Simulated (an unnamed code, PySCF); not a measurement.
Complex: HCl (SMILES Cl) (first 2 atoms) with HCl (SMILES Cl); geometry from B3LYP-D3(BJ)/def2-TZVP, rigid monomers moved along the line of their centres of mass till Cl1···H4 is 2.86 Å.
(charge 0, multiplicity 1):
```xyz
4

Cl    -0.1630     0.3794    -0.1016
H      0.9635    -0.2287    -0.1961
Cl     0.4289     0.1149     3.9692
H      0.0559     0.3002     2.7503
```

Counterpoise-corrected where a basis set is named; no monomer relaxation.

Frozen-core correlation. CBS(a, b) extrapolates the correlation energy as X⁻³ and adds the Hartree–Fock energy of set b.

The values were computed with the unnamed code; PySCF for the dispersion terms. Values without a source in brackets are computed.

PBE/def2-TZVPPD gives -1.59 kcal/mol for the interaction energy.

Task: Predict the shift from PBE, with its sign, for: PBE-D3(BJ)/def2-TZVPPD, r2SCAN/def2-TZVPPD, B3LYP/def2-TZVPPD, wB97M-V/def2-TZVPPD, MP2/CBS(aug-cc-pV(T+d)Z, aug-cc-pV(Q+d)Z), MP2/CBS(aug-cc-pV(T+d)Z, aug-cc-pV(Q+d)Z) + ΔCCSD(T)/aug-cc-pV(T+d)Z.

Result: PBE-D3(BJ)/def2-TZVPPD -0.47; r2SCAN/def2-TZVPPD 0.01; B3LYP/def2-TZVPPD 0.51; wB97M-V/def2-TZVPPD -0.03; MP2/CBS(aug-cc-pV(T+d)Z, aug-cc-pV(Q+d)Z) -0.29; MP2/CBS(aug-cc-pV(T+d)Z, aug-cc-pV(Q+d)Z) + ΔCCSD(T)/aug-cc-pV(T+d)Z -0.13 kcal/mol. 2 of 6 lie above PBE; the widest gap is to B3LYP/def2-TZVPPD.
